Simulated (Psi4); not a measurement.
**PH (SMILES [PH]): U-wB97X/cc-pVTZ**

Aim: the vertical ionisation energy of PH at U-wB97X/cc-pVTZ, from 2 runs. 

The calculation is run with Psi4 1.11.

2 further runs of the same task are left out: 1 that didn't finish, 1 set aside as unsound or not needed.

## 1. Starting point

PH has 2 atoms, charge 0, and is taken as a triplet. As SMILES, `[PH]`. The shape is that of a PBE0-D4/def2-TZVP optimisation.

Bond lengths: P1–H2 1.428 Å.

## 2. Energy and gradient at U-wB97X/cc-pVTZ

Input file hp.json:

```json
{
  "schema_name": "qcschema_input",
  "schema_version": 1,
  "molecule": {
    "schema_name": "qcschema_molecule",
    "schema_version": 2,
    "symbols": ["P", "H"],
    "geometry": [0.0, 0.0, -0.0276089, 0.0, 0.0, 2.67146803],
    "molecular_charge": 0,
    "molecular_multiplicity": 3,
    "fix_symmetry": "c1",
    "fix_com": true,
    "fix_orientation": true
  },
  "driver": "gradient",
  "model": {
    "method": "wb97x",
    "basis": "cc-pVTZ"
  },
  "keywords": {
    "reference": "uks",
    "puream": true,
    "e_convergence": 1e-09,
    "d_convergence": 1e-08,
    "scf_type": "pk",
    "dft_radial_points": 99,
    "dft_spherical_points": 590,
    "maxiter": 100
  }
}
```

Launch:

```bash
psi4 --qcschema hp.json -n 1 --memory 1600MB
```

stdout:

```text
[...]
  Running in c1 symmetry.
[...]
  Nuclear repulsion =    5.557455526100917
[...]
  Multiplicity = 3
[...]
  Nalpha       = 9
  Nbeta        = 7
[...]
    Number of basis functions: 48
[...]
   @UKS iter   1:  -341.86664902856324   -5.09097e-01   3.90478e-03 ADIIS/DIIS
[...]
   @UKS iter  10:  -341.87963693428816   -6.08225e-12   6.76737e-09 DIIS
[...]
   @S^2 Observed:                2.007291978E+00
[...]
    Orbital Energies [Eh]
    ---------------------
    Alpha Occupied:
       1A    -77.106607     2A     -6.673470     3A     -4.836637
       4A     -4.836637     5A     -4.829552     6A     -0.750628
       7A     -0.449619     8A     -0.353983     9A     -0.353983
    Alpha Virtual:
      10A      0.113270    11A      0.258487    12A      0.346037
      13A      0.346037    14A      0.355094    15A      0.355094
      16A      0.362016    17A      0.362774    18A      0.362774
      19A      0.481471    20A      0.657809    21A      0.907797
      22A      0.907797    23A      1.165023    24A      1.340524
      25A      1.340524    26A      1.346409    27A      1.346409
[...]
  @UKS Final Energy:  -341.87963693428816
   => Energetics <=
    Nuclear Repulsion Energy =              5.5574555261009166
    One-Electron Energy =                -483.2710682312600738
    Two-Electron Energy =                 153.6128809620973357
    DFT Exchange-Correlation Energy =     -17.7789051912263290
    Empirical Dispersion Energy =           0.0000000000000000
    VV10 Nonlocal Energy =                  0.0000000000000000
    Total Energy =                       -341.8796369342881576
[...]
 Multipole Moments:
 ------------------------------------------------------------------------------------
     Multipole            Electronic (a.u.)      Nuclear  (a.u.)        Total (a.u.)
 ------------------------------------------------------------------------------------
 L = 1.  Multiply by 2.5417464519 to convert [e a0] to [Debye]
 Dipole X            :          0.0000000            0.0000000            0.0000000
 Dipole Y            :         -0.0000000            0.0000000           -0.0000000
 Dipole Z            :         -2.0464473            2.2573345            0.2108873
 Magnitude           :                                                    0.2108873
[...]
  -Total Gradient:
     Atom            X                  Y                   Z
    ------   -----------------  -----------------  -----------------
       1       -0.000000000000     0.000000000000    -0.001401945824
       2        0.000000000000    -0.000000000000     0.001379983968
[...]
```

The result, in JSON:

```text
{
 "driver": "gradient",
 "model": {
  "method": "wb97x",
  "basis": "cc-pVTZ"
 },
 "success": true,
 "return_result": [-1.1358675824339597e-13, 1.4909784677893579e-13, -0.0014019458237401194, 6.600166444621131e-16, -5.923427512966373e-16, 0.00137998396816838],
 "properties": {
  "calcinfo_nbasis": 48,
  "calcinfo_nmo": 48,
  "calcinfo_nalpha": 9,
  "calcinfo_nbeta": 7,
  "calcinfo_natom": 2,
  "nuclear_repulsion_energy": 5.557455526100917,
  "return_energy": -341.87963693428816,
  "return_gradient": [-1.1358675824339597e-13, 1.4909784677893579e-13, -0.0014019458237401194, 6.600166444621131e-16, -5.923427512966373e-16, 0.00137998396816838],
  "scf_one_electron_energy": -483.2710682312601,
  "scf_two_electron_energy": 153.61288096209734,
  "scf_xc_energy": -17.77890519122633,
  "scf_dipole_moment": [3.0911907335788958e-15, -1.3182084524515127e-15, 0.21088725249399065],
  "scf_total_energy": -341.87963693428816,
  "scf_total_gradient": [-1.1358675824339597e-13, 1.4909784677893579e-13, -0.0014019458237401194, 6.600166444621131e-16, -5.923427512966373e-16, 0.00137998396816838],
  "scf_iterations": 10
 }
}
```

It took 8.1 s on 1 thread of Intel Xeon Platinum 8488C (Sapphire Rapids), shared host; peak memory 0.57 GiB.

## 3. The doublet cation at the same level

Input file hp.py:

```python
import psi4

psi4.set_memory('1600 MB')
psi4.set_num_threads(1)
psi4.core.set_output_file('output.dat', False)

m = psi4.geometry("""
1 2
P      0.000000     0.000000    -0.014610
H      0.000000     0.000000     1.413680
symmetry c1
""")

psi4.set_options({
    'basis': 'cc-pVTZ',
    'reference': 'uks',
    'puream': True,
    'e_convergence': 1e-09,
    'd_convergence': 1e-08,
    'scf_type': 'pk',
    'dft_radial_points': 99,
    'dft_spherical_points': 590,
    'maxiter': 100,
})

energy_value, wavefunction = psi4.gradient('WB97X', return_wfn=True)
psi4.oeprop(wavefunction, 'DIPOLE', 'LOWDIN_CHARGES', 'QUADRUPOLE', title='WB97X')
print('gradient / Eh bohr^-1')
print(energy_value.np.round(6))
print(f'energy = {wavefunction.energy():.10f} Eh')
```

Launch:

```bash
python hp.py
```

output.dat, shortened:

```text
[...]
  Running in c1 symmetry.
[...]
  Nuclear repulsion =    5.557455530774563
[...]
  Multiplicity = 2
[...]
  Nalpha       = 8
  Nbeta        = 7
[...]
    Number of basis functions: 48
[...]
   @UKS iter   1:  -341.48446757407299   -1.26916e-01   3.49986e-03 DIIS/ADIIS
[...]
   @UKS iter  10:  -341.50694743233936   -2.01226e-11   8.26181e-09 DIIS
[...]
   @S^2 Observed:                7.545917759E-01
[...]
  @UKS Final Energy:  -341.50694743233936
   => Energetics <=
    Nuclear Repulsion Energy =              5.5574555307745630
    One-Electron Energy =                -477.4029159867180852
    Two-Electron Energy =                 147.9777606482238639
    DFT Exchange-Correlation Energy =     -17.6392476246196921
    Empirical Dispersion Energy =           0.0000000000000000
    VV10 Nonlocal Energy =                  0.0000000000000000
    Total Energy =                       -341.5069474323393592
[...]
  -Total Gradient:
     Atom            X                  Y                   Z
    ------   -----------------  -----------------  -----------------
       1       -0.000000000000     0.000000000000     0.000315074177
       2       -0.000000000000    -0.000000000000    -0.000365099812
[...]
 Multipole Moments:
 ------------------------------------------------------------------------------------
     Multipole            Electronic (a.u.)      Nuclear  (a.u.)        Total (a.u.)
 ------------------------------------------------------------------------------------
 L = 1.  Multiply by 2.5417464519 to convert [e a0] to [Debye]
 Dipole X            :          0.0000000            0.0000000            0.0000000
 Dipole Y            :         -0.0000000            0.0000000           -0.0000000
 Dipole Z            :         -0.9635698            1.3381952            0.3746254
 Magnitude           :                                                    0.3746254
 L = 2.  Multiply by 1.3450342976 to convert [e a0^2] to [Debye ang]
 Quadrupole XX       :         -8.1837415            0.0000000           -8.1837415
 Quadrupole XY       :          0.2816177            0.0000000            0.2816177
[...]
```

Standard output:

```text
gradient / Eh bohr^-1
[[-0.        0.        0.000315]
 [-0.       -0.       -0.000365]]
energy = -341.5069474323 Eh
```

Run time: 8.1 s. Hardware: 1 thread of Intel Xeon Platinum 8488C (Sapphire Rapids), shared host; peak memory 0.56 GiB.

## 4. Summary of results

Level: U-wB97X/cc-pVTZ.

| quantity | value |
| --- | --- |
| triplet PH: total energy | -341.87964 Eh |
| triplet PH: dipole moment | 0.54 D |
| triplet PH: HOMO energy (highest over α and β) | -9.63 eV |
| triplet PH: LUMO energy (lowest over α and β) | -1.08 eV |
| triplet PH: ⟨S²⟩ | 2.007 |
| triplet PH: largest force on an atom | 0.072 eV/Å |
| doublet cation: total energy | -341.50695 Eh |
| doublet cation: HOMO energy (highest over α and β) | -18.27 eV |
| doublet cation: LUMO energy (lowest over α and β) | -10.56 eV |
| doublet cation: ⟨S²⟩ | 0.755 |
| doublet cation: largest force on an atom | 0.019 eV/Å |
| vertical ionisation energy (to the doublet cation) | 10.141 eV |

What this shows: Removing an electron at fixed nuclei costs 10.14 eV (234 kcal/mol).
